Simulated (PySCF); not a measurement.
PBE against PBE0 for organic and small non-metal molecules: dipole moment.

Values in D, from PySCF. Where two bases are given, the first is that of PBE. PBE0 is a level with its own limits.

| system | basis | PBE | PBE0 | PBE − PBE0 |
|---|---|---|---|---|
| DMSO singlet | def2-TZVP | 3.73 | 4.00 | -0.26 |
| fluoromethane singlet | def2-TZVP | 1.62 | 1.73 | -0.11 |
| diphenylamine singlet | def2-SVP | 0.99 | 0.93 | 0.06 |
| 1,1,1,2-tetrafluoroethane singlet | def2-TZVP | 1.80 | 1.94 | -0.14 |
| PGME singlet | def2-TZVP | 2.09 | 2.23 | -0.14 |
| CC(=O)c1cccc(C=O)c1 singlet | def2-SVP | 3.70 | 3.85 | -0.15 |
| FC(F)(F)c1ccc(-c2cccs2)cc1 singlet | def2-SVP | 3.30 | 3.55 | -0.25 |
| c1ccc(Cc2cccnc2)cc1 singlet | def2-SVP | 2.13 | 2.22 | -0.09 |
| Fc1ccsc1-c1sccc1F singlet | def2-TZVP | 0.00 | 0.00 | 0.00 |
| C#Cc1cccs1 singlet | def2-TZVP | 0.96 | 0.99 | -0.03 |
| COC(=O)CCc1ccco1 singlet | def2-SVP | 1.65 | 1.70 | -0.04 |
| c1coc(-c2cccs2)c1 singlet | def2-TZVP | 0.15 | 0.13 | 0.02 |
| C/C=C\CC singlet | def2-TZVP | 0.26 | 0.25 | 0.01 |
| O=Cc1ccccc1-c1ccco1 singlet | def2-SVP | 3.11 | 3.15 | -0.04 |
| CC(C)Cc1ccccc1 singlet | def2-SVP | 0.35 | 0.34 | 0.01 |

What do these rows say about the size and sign of the difference from PBE0?

The mean difference from PBE0 is -0.08 D (median -0.04) and the mean absolute one 0.09 D (median 0.06); PBE lies above in 4 and below in 11 of 15 cases. It is closest for Fc1ccsc1-c1sccc1F singlet (0.00), C/C=C\CC singlet (0.01), CC(C)Cc1ccccc1 singlet (0.01) and furthest off for DMSO singlet (-0.26), FC(F)(F)c1ccc(-c2cccs2)cc1 singlet (-0.25), CC(=O)c1cccc(C=O)c1 singlet (-0.15).
